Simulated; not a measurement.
`COCC=N` + CH₃SH → `COCSC` + `C=N`  (substitution at a C–C bond)

Program: an electronic-structure code. Geometries: PBE0-D4/def2-TZVP. ΔE: electronic, gas phase. CBS: MP2 limit from def2 TZ/QZ plus the TZ coupled-cluster correction, frozen cores. This one scheme is used for every species. DFT in def2-TZVPP. B3LYP here is the variant with VWN-RPA as its local correlation; programs differ in this. Each species was taken in one conformer, which may not be the lowest.

**Question.** Is it downhill or uphill in electronic energy at CCSD(T)/CBS, and by how much? (Estimate.)

**Answer.** The calculation gave: Uphill: ΔE = +6.7 kJ/mol.

**Question.** What do these levels give: PBE0-D4, B3LYP-D4, ωB97M-V, PBE, B3LYP, HF/def2-TZVPP, MP2/def2-TZVPP, SCS-MP2/def2-TZVPP, CCSD/def2-TZVPP, CCSD(T)/def2-TZVPP, SCS-MP2/def2-QZVPP, CCSD/CBS(def2)? (Best estimate.)

**Answer.** The program gave: PBE0-D4 7.4, B3LYP-D4 5.9, ωB97M-V 8.1, PBE 6.0, B3LYP 10.3, HF/def2-TZVPP 18.7, MP2/def2-TZVPP 5.9, SCS-MP2/def2-TZVPP 8.0, CCSD/def2-TZVPP 11.9, CCSD(T)/def2-TZVPP 9.2, SCS-MP2/def2-QZVPP 6.8, CCSD/CBS(def2) 9.4 kJ/mol.

Largest T1 diagnostic among the species: 0.012.

The D4 term adds −4.4 kJ/mol with B3LYP and −2.4 kJ/mol with PBE0; it sums over pairs of atoms, weighted by their polarisabilities, and B3LYP, whose exchange is more repulsive, gets the larger term. From PBE to PBE0 (25 % exact exchange), in def2-TZVPP and without D4, ΔE moves by +3.7 kJ/mol. In def2-TZVPP, CCSD(T) changes the Hartree–Fock value by −9.5 kJ/mol (the triples alone add −2.7 kJ/mol) and MP2 changes it by −12.8 kJ/mol.

Wall times of runs on species here (5 to 13 atoms): PBE0-D4/def2-TZVPP single point (4 runs), 0.35 to 3.5 s each; wB97M-V/def2-TZVPP single point (4 runs), 1.1 to 14 s each; PBE0-D4/def2-TZVP relaxation (4 runs), 2.7 to 35 s each; CCSD(T)/def2-TZVPP single point (4 runs), 1.4 s to 4.4 min each. They ran on 2 to 4 threads of Arm Neoverse V1 or Intel Xeon 6975P-C (where recorded). Some hosts were shared with other jobs. The program was a development build.
